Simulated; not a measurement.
Starting geometry of a relaxation: [C2H]+ (intended: bonds C1–C2, C2–H3), bond C1-C2 stretched by 0.9 A.

```xyz
3

C      1.7504     0.1140     0.0360
C     -0.3190    -0.0065    -0.0054
H     -1.4313    -0.1074    -0.0306
```
Charge +1, spin multiplicity 1 (the closed-shell singlet, an excited state: the ground state of [C2H]+ is a triplet).

Q: Where does a relaxation with PBE0-D3(BJ)/def2-TZVP, restricted take it?

A: After 12 energy evaluations the energy has fallen by 84.4 kcal/mol and the intended bonds are there. Against the start: Newly counted as bonds: C1–C2 (2.07 → 1.33 Å). The end point (Cs): minimum.

Final geometry:
Bond lengths (Å): C1–C2 1.328, C2–H3 1.096; angles (°): C1–C2–H3 148.1.

Bonds are judged by distance (1.2 times the sum of covalent radii, 1.32 for bridging hydrogen, 1.5 where pieces are held stiffly; atoms across a flat four-ring of two O, N, S or halogen bridges, and doubly bridged s-block atoms, are not joined).
